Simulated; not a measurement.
**Rock-salt SrTe**

Level of theory: PBEsol (plane waves, PAW).

Run with plane-wave cutoff 500 eV, 8×8×8 k mesh, gaussian smearing 0.02 eV, scalar-relativistic PAW data made under PBE.

Cell (relaxed at this level):

```yaml
crystal:
  lattice:
    - [0.00000, 3.30318, 3.30318]
    - [3.30318, 0.00000, 3.30318]
    - [3.30318, 3.30318, 0.00000]
  atoms:
    - { symbol: Sr, position: [0.00000, 0.00000, 0.00000] }
    - { symbol: Te, position: [0.50000, 0.50000, 0.50000] }
```

| Quantity | Result |
|---|---|
| band gap | 1.57 eV (on the SCF k mesh) |

Spin–orbit coupling is not included; with these elements it can move the gap by several tenths of an eV or more.

Computed values are for the static lattice.

It cost very roughly 7 core-seconds of CPU time.
